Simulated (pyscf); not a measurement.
Structures and frequencies: ωB97X-D3(BJ)/def2-SVP in PySCF.

### Question
For Cl–HfH(Cl)–Cl (SMILES [Cl][HfH]([Cl])[Cl]) + HF (SMILES F) -> HCl (SMILES Cl) + F–HfH(Cl)–Cl (SMILES [F][HfH]([Cl])[Cl]), a four-centre exchange (singlet surface; Cl–Hf, F–H broken, Cl–H, F–Hf formed), PBE/def2-TZVP gives ΔE‡ = -0.14 eV and ΔE = -0.29 eV (zero: the separated reactants). In which direction and how far do B3LYP-D3(BJ)/def2-TZVP, M06-2X/def2-TZVP, ωB97M-D3(BJ)/def2-TZVP move these?

### Answer
B3LYP-D3(BJ): ΔE‡ = -0.03 eV, ΔE = -0.24 eV; M06-2X: ΔE‡ = -0.02 eV, ΔE = -0.11 eV; ωB97M-D3(BJ): ΔE‡ = -0.01 eV, ΔE = -0.27 eV. PBE's barrier lies under all of them, by 0.12 to 0.14 eV. Its reaction energy lies under all of them, by 0.02 to 0.18 eV. On the reactant side the descent ends in an adduct with a F–Hf contact, 0.37 eV under the separated species and 0.33 eV under the saddle at ωB97X-D3(BJ)/def2-TZVP. On the product side the descent ends in an adduct with a Cl–Hf contact, 0.35 eV under the separated species and 0.41 eV under the saddle at ωB97X-D3(BJ)/def2-TZVP. At PBE, B3LYP-D3(BJ), M06-2X, ωB97M-D3(BJ) the saddle lies under the separated reactants, which points to a path from their complex (located at ωB97X-D3(BJ) alone). What is counted as formed (F–Hf) is already present as a longer contact in the reactant adduct; forming that adduct is a step of its own. What is counted as broken (Cl–Hf) persists as a longer contact in the product adduct; parting that adduct is a step of its own. One saddle was located; it need not be the lowest between these sides. Elements past Kr carry the def2 core potentials, without spin-orbit coupling.
